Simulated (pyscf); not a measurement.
7 gas-phase steps of one pattern: four-centre exchange on the singlet surface, Ge–N + H–H or H–H + N–Si broken and Ge–H + H–N or H–N + H–Si formed. Structures and frequencies: ωB97X-D3(BJ)/def2-SVP in PySCF. Electronic energies in eV, from the separated reactants; ΔE‡ and ΔE at ωB97M-D3(BJ)/def2-TZVP. Rows were drawn at random from the steps of this pattern with a verified saddle, stable references and no exit in the data more than 5 kcal/mol lower.

```
row                                                 step     ΔE   ΔE‡
---  ---------------------------------------------------  -----  ----
1                H₂N–GeH(Cl)–Cl + H₂ -> Cl–GeH₂–Cl + NH₃  -0.02  1.88
2             H₃Si–NH–SiH₂–Cl + H₂ -> H₂N–SiH₂–Cl + SiH₄  +0.30  2.32
3        H₃Si–NH–SiH(Cl)–Cl + H₂ → H₂N–SiH(Cl)–Cl + SiH₄  +0.30  2.37
4                   H₃Si–NH–SiH₃ + H₂ -> H₂N–SiH₃ + SiH₄  +0.33  2.19
5    H₂N–SiH(NH₂)–NH–SiH₃ + H₂ → H₂N–SiH(NH₂)–NH₂ + SiH₄  +0.34  2.14
6           H₃Si–N(SiH₃)–SiH₃ + H₂ → H₃Si–NH–SiH₃ + SiH₄  +0.36  2.30
7                       H₂N–SiH₂–OH + H₂ → HO–SiH₃ + NH₃  +0.50     ?
```

Question: Fit ΔE‡ = a + b·ΔE to the other rows and predict row 7.

Answer: Over the 6 complete rows the means are +0.27 (ΔE) and 2.20 (ΔE‡); least squares gives b = 1.03 and a = 1.92 eV, with residuals of 0.09 eV (root mean square; largest 0.14, row 3). For row 7: 1.92 + 1.03 × (+0.50) = 2.44 eV, an extrapolation. The computed barrier is 1.99 eV, 0.45 under the line. The slope rests almost wholly on row 1, the only germanium step; the other five rows lie between +0.30 and +0.36 eV in ΔE, too close together to fix a slope, so the line says little here. Each barrier is that of the saddle found. Elements up to Kr have no core potential and no relativistic terms here.
